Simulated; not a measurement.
We consider fcc Ni, described by LC-ωPBE (plane waves, PAW).

The run printed, among other lines:

```
WARN output.stress: scf.exx.energy_threshold = 1e-6 eV is looser than the 1e-8 eV advised for a stress under a hybrid functional (1e-8 eV for each atom of the …
Crystal: 1 atoms, lattice volume = 10.294 Å³
Basis set: ecut = 460 eV, 259 PW (Γ), exchange–correlation on 36×36×36 points (8 copies of the dense FFT grid, shifted against one another)
Bands: 14, of which v1, the nominal top of the filled ones, is band 9 counted from 1 (8 counted from 0)
Symmetry: 48 space group operations
Space group: Fm-3m (ITA 225), of the structure as read, at distance tolerance 2.2e-5 Å
k-points: 145 of 4096
Initial density: superposition of atomic densities (chi_scale 0.1, normalization cell)
SCF 1 converged in 16 iterations: F = -5839.706537 eV  dr2 = 5.21e-13
Crystal: 1 atoms, lattice volume = 10.294 Å³
Initial density: handed on by an earlier stage of this run
Functional: x = pbe(κ = 0.804, μ = 0.2195149727645171) + 1 (exact − pbe) at long range (ω = 0.7558904498503081 Å⁻¹), c = pbe(β = 0.06672455060314922)
SCF 2 converged in 8 iterations: F = -5838.683519 eV  dr2 = 6.26e-12
  ...
Crystal: 1 atoms, lattice volume = 10.294 Å³
SCF 14 converged in 6 iterations: F = -5838.915949 eV  dr2 = 6.09e-12
hybrid outer 13: dexx = +6.523e-4 eV, tail = inf eV, first dr2_mag = 6.46e-5 eV (risen), magnetization grown 1.0052 times (not accepted), Δε = 3.29e-1 eV (about 4.06e0 eV left of the loop's levels)
Crystal: 1 atoms, lattice volume = 10.294 Å³
SCF 15 converged in 6 iterations: F = -5838.917034 eV  dr2 = 2.81e-11
hybrid outer 14: dexx = +1.227e-3 eV, tail = inf eV, first dr2_mag = 1.03e-4 eV (risen), magnetization grown 1.0065 times (not accepted), Δε = 2.88e-1 eV (about 2.00e0 eV left of the loop's levels)
Crystal: 1 atoms, lattice volume = 10.294 Å³
SCF 16 converged in 6 iterations: F = -5838.919855 eV  dr2 = 1.07e-11
hybrid outer 15: dexx = +8.804e-4 eV, tail = inf eV, magnetization grown 1.0046 times (not accepted), Δε = 3.91e-1 eV (about 7.87e-1 eV left of the loop's levels)
Crystal: 1 atoms, lattice volume = 10.294 Å³
SCF 17 converged in 7 iterations: F = -5838.921136 eV  dr2 = 6.66e-13
Crystal: 1 atoms, lattice volume = 10.294 Å³
SCF 18 converged in 6 iterations: F = -5838.923140 eV  dr2 = 6.49e-11
Crystal: 1 atoms, lattice volume = 10.294 Å³
SCF 19 converged in 6 iterations: F = -5838.924067 eV  dr2 = 4.02e-12
Crystal: 1 atoms, lattice volume = 10.294 Å³
SCF 20 converged in 6 iterations: F = -5838.927689 eV  dr2 = 1.06e-12
Crystal: 1 atoms, lattice volume = 10.294 Å³
Crystal: 1 atoms, lattice volume = 10.294 Å³
SCF 22 converged in 10 iterations: F = -5838.928495 eV  dr2 = 3.05e-11
Magnetization: 0.7681 μB (9.3840 up, 8.6160 down)
Free energy (F): -5838.928495 eV
Internal energy: -5838.928386 eV  (E = F + TS)
E sigma→0 (E₀):  -5838.928441 eV
Fermi energy:    19.131245 eV
--- Stress (GPa, compression-positive) ---
       -1.078447      -0.000000      -0.000000
        0.000000      -1.078447       0.000000
       -0.000000      -0.000000      -1.078447
  P = ⅓ Tr σ = -1.0784 GPa (-10.784 kbar)
```

Q: Write an input file that could have produced this run (the log leaves some choices open).

A: This is not unique; one that fits is 
Input:
```yaml
crystal:
  lattice:
    - [0.0, 1.7265832757, 1.7265832757]
    - [1.7265832757, 0.0, 1.7265832757]
    - [1.7265832757, 1.7265832757, 0.0]
  atoms:
    - { symbol: Ni, position: [0.0, 0.0, 0.0], spin: 0.8 }
basis:
  ecutwfc: 460
  ecutrho_ratio: 4
  xc_grid: 2
kpoints:
  mp_grid: { grid: [16, 16, 16] }
hamiltonian:
  xc: lc_wpbe
  dispersion: none
  pseudopotentials: { kind: paw }
scf:
  occupations: { method: fermi_dirac, width: 0.05 }
  convergence: { dr2_threshold: 0.0000000001 }
output:
  forces: false
  stress: true
  eigenvalues: true
magnetization:
  spin_polarized: true
```

The PAW data were made under PBE.

Note: the run warned that the count of filled bands differs between k points, as is usual in a metal. LC-ωPBE keeps full, unscreened exact exchange at long range, which is unphysical for metals such as Ni.
